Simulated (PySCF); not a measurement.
**QCISD(T)/STO-3G run of AlH2F (SMILES [H][Al]([H])[F])**

What is the energy change on altering one bond length of AlH2F at QCISD(T)/STO-3G? 

Program for the calculation: PySCF 2.14.0.

9 further runs of the same task are left out: 9 set aside as unsound or not needed.

### Step 1. The system as given

The species is AlH2F (4 atoms), meant as a singlet with charge 0. As SMILES, `[H][Al]([H])[F]`. Geometry: a GFN2-xTB relaxation, a rough one for these elements and not checked as a minimum.

Bond lengths: Al1–F4 1.642 Å, Al1–H2 1.528 Å, Al1–H3 1.528 Å. Angles: H2–Al1–F4 119.2°, H3–Al1–F4 119.2°, H2–Al1–H3 121.7°.

### Step 2. A single-point energy at QCISD(T)/STO-3G

Contents of input.py:

```python
# AlH2F
from pyscf import gto, cc

mol = gto.M(
    atom=[
    ('Al', (0.019600, 0.032680, 0.000940)),
    ('H', (1.546910, -0.017870, 0.014080)),
    ('H', (-0.738990, 1.358820, -0.019420)),
    ('F', (-0.827520, -1.373630, 0.004400)),
],
    charge=0,
    spin=0,
    verbose=3,
    max_memory=1860,
    basis='sto-3g',
)

mf = mol.RHF()
mf.conv_tol = 1e-10
mf.kernel()
if not mf.converged:
    mf = mf.newton().run(mf.mo_coeff, mf.mo_occ)

mycc = cc.QCISD(mf, frozen=6)
mycc.kernel()
e_t = mycc.qcisd_t()
e_final = mycc.e_tot + e_t
print('E = %.10f Eh' % e_final)
```

Launch:

```console
$ OMP_NUM_THREADS=1 python input.py
```

What it wrote:

```text
converged SCF energy = -338.234252255394
E(QCISD) = -338.2978480848639  E_corr = -0.06359582946982595
QCISD(T) correction = -0.00263106980982875
E = -338.3004791547 Eh
```

Wall time 0.66 s (1 thread of Arm Neoverse V2, shared host); peak memory 0.12 GiB.

### Step 3. The distorted shape at the same level

Contents of calc.py:

```python
from pyscf import gto, cc

mol = gto.M(
    atom=[
    ('Al', (-1.813126, 0.093338, -0.014828)),
    ('H', (1.546910, -0.017870, 0.014080)),
    ('H', (-2.571716, 1.419478, -0.035188)),
    ('F', (-2.660246, -1.312972, -0.011368)),
],
    verbose=3,
    max_memory=1860,
    basis='sto-3g',
)

mf = mol.RHF()
mf.conv_tol = 1e-10
mf.kernel()
if not mf.converged:
    mf = mf.newton().run(mf.mo_coeff, mf.mo_occ)

mycc = cc.QCISD(mf, frozen=6)
mycc.kernel()
e_t = mycc.qcisd_t()
e_final = mycc.e_tot + e_t
print('Final energy', e_final)
```

Launch:

```console
$ OMP_NUM_THREADS=1 python calc.py
```

What it wrote:

```text
converged SCF energy = -337.90709377215
E(QCISD) = -338.1052762482439  E_corr = -0.1981824760939521
QCISD(T) correction = -0.0112495197779627
Final energy -338.1165257680218
```

It took 0.8 s on 1 thread of Arm Neoverse V2, shared host; peak memory 0.12 GiB.

### Step 4. Summary of results

Level: QCISD(T)/STO-3G, 6 core orbitals frozen.

| quantity | value |
| --- | --- |
| first shape: total energy | -338.30048 Eh |
| first shape: dipole moment (Hartree–Fock density) | 0.72 D |
| first shape: HOMO energy (Hartree–Fock orbitals) | -8.93 eV |
| first shape: LUMO energy (Hartree–Fock orbitals) | 9.27 eV |
| first shape: HOMO–LUMO gap (Hartree–Fock orbitals) | 18.20 eV |
| first shape: correlation energy (6 core orbitals frozen) | -66.2 mEh |
| first shape: (T) correction | -2.63 mEh |
| first shape: T1 diagnostic | 0.018 |
| distorted shape: total energy | -338.11653 Eh |
| distorted shape: dipole moment (Hartree–Fock density) | 3.35 D |
| distorted shape: HOMO energy (Hartree–Fock orbitals) | -2.67 eV |
| distorted shape: LUMO energy (Hartree–Fock orbitals) | 3.42 eV |
| distorted shape: HOMO–LUMO gap (Hartree–Fock orbitals) | 6.09 eV |
| distorted shape: correlation energy (6 core orbitals frozen) | -209.4 mEh |
| distorted shape: (T) correction | -11.25 mEh |
| distorted shape: T1 diagnostic | 0.076 |
| energy change with the Al1–H2 bond stretched from 1.528 to 3.362 Å | 5.006 eV |

With the Al1–H2 bond stretched from 1.528 to 3.362 Å the energy rises by 5.01 eV (483 kJ/mol). The first shape isn't relaxed at this level, so the change isn't measured from a minimum. The minimal basis adds a large error of its own. Mulliken charges (first shape) of the mean-field density run from -0.38 on F4 to +0.95 on Al1; they depend strongly on the basis. The triples (first shape) make up 4.0 % of the correlation energy. The T1 diagnostic (distorted shape) of 0.076 is above the customary mark for such species, so a single reference may not serve. Mulliken charges (distorted shape) of the mean-field density run from -0.35 on F4 to +0.92 on Al1; they depend strongly on the basis. The triples (distorted shape) make up 5.4 % of the correlation energy.
